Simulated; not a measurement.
A run for the program: R-BHLYP/def2-TZVPPD on CH5N (SMILES CN) with ghost functions. Files ending in .json are basis or fitting sets from the Basis Set Exchange.

Input:
```yaml
crystal:
  periodic: [false, false, false]
  atoms:
    - {symbol: C, position_ang: [-0.97873454, 0.27068684, 0.08908534]}
    - {symbol: N, position_ang: [0.42796626, 0.15752885, 0.47034665]}
    - {symbol: H, position_ang: [-1.23483001, -0.54924968, -0.58361660]}
    - {symbol: H, position_ang: [-1.12707285, 1.20073525, -0.46169034]}
    - {symbol: H, position_ang: [-1.68813673, 0.25599230, 0.92701826]}
    - {symbol: H, position_ang: [0.59615197, -0.70615524, 0.97161587]}
    - {symbol: H, position_ang: [0.69621165, 0.91703106, 1.08415675]}
basis:
  gaussian:
    orbitals: def2-TZVPPD.json
    ghost_atoms:
      - {symbol: C, position_ang: [1.47173169, -0.16812762, 4.21384928]}
      - {symbol: Si, position_ang: [-0.38943627, -0.04078312, 4.01381468]}
      - {symbol: H, position_ang: [1.74469980, -1.10595530, 4.70115406]}
      - {symbol: H, position_ang: [1.85152848, 0.65169332, 4.82634452]}
      - {symbol: H, position_ang: [1.98027067, -0.13036736, 3.24908060]}
      - {symbol: H, position_ang: [-0.90862716, -1.15814060, 3.18857514]}
      - {symbol: H, position_ang: [-0.76302775, 1.23498953, 3.35668704]}
      - {symbol: H, position_ang: [-1.05328924, -0.09351300, 5.33912233]}
hamiltonian:
  xc: {name: BHLYP}
scf: {lower_state_search: off}
```

The log:

```
WARN dft: RAYON_NUM_THREADS=2 ignored (pool sized by the plan → 2); use --threads N
Functional definition: BHLYP
these checks for a lower state are left out or cut short: stability, starts, cluster_reference, orbital_swaps, neighbouring_geometries, increment
integrals: 0.32 GiB planned
1487 factors; their error is unknown
mean field: 2.66 GiB planned
mean field evaluation 1: about -2603.3610 eV, gradient 4.7e1 eV
mean field evaluation 2: about -2603.0986 eV, gradient 4.8e1 eV
mean field evaluation 4: about -2607.8445 eV, gradient 1.5e0 eV
mean field evaluation 8: about -2607.8519 eV, gradient 2.8e-2 eV
mean field evaluation 16: about -2607.8545 eV, gradient 7.2e-6 eV
mean field -2607.85454984 eV, -95.8368870393 hartree, gradient 7.2e-6 eV, S^2 0.000000; 0 other end points of the search recorded, 0 dependent functions left out
reference -2607.85470076 eV, -95.8368925855 hartree; 9, 9 occupied and 337, 337 virtual orbitals, 1487 factors
Total energy: -2607.85470076 eV, -95.8368925855 hartree
Checks for a lower state left out: stability, starts, cluster_reference, orbital_swaps, neighbouring_geometries, increment
```

The run converged.

Cost: about 7 core-seconds (a rough figure).
